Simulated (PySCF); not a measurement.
## Level of theory and proton affinities: methyl vinyl ketone

Structure: `C=CC(C)=O` (C4H6O). Non-hydrogen atoms are numbered in `[CH2:1]=[CH:2][C:3]([CH3:4])=[O:5]`.

All levels share the PBE0-D3(BJ)/def2-SVP structures and the PBE0-D3(BJ)/def2-SVP thermal terms; only the single-point energies (PySCF) change. Values are proton affinities (298 K, kJ/mol).

Measured (NIST Chemistry WebBook): proton affinity (−ΔH) 835 kJ/mol.

```csv
level,O5,time
"ωB97M-D3(BJ)/6-311++G(2d,2p) (grid 3)",837,47 s
"BP86-D3(BJ)/def2-TZVP (grid 2, damp 0.5)",845,96 s
ωB97X-D3(BJ)/def2-TZVP,847,–
```

Times are wall times for all single points of a level on 1 thread of Intel Xeon Platinum 8559C, a shared host; the dash marks the run that also made the structures. BP86 ran on a slower path of this set-up, which computes the density-fitting integrals anew in every SCF cycle while the other levels store them. So the times needn't show the usual order of cost, and those levels read slower than they are.

The spread: 10 kJ/mol, from 837 to 847.
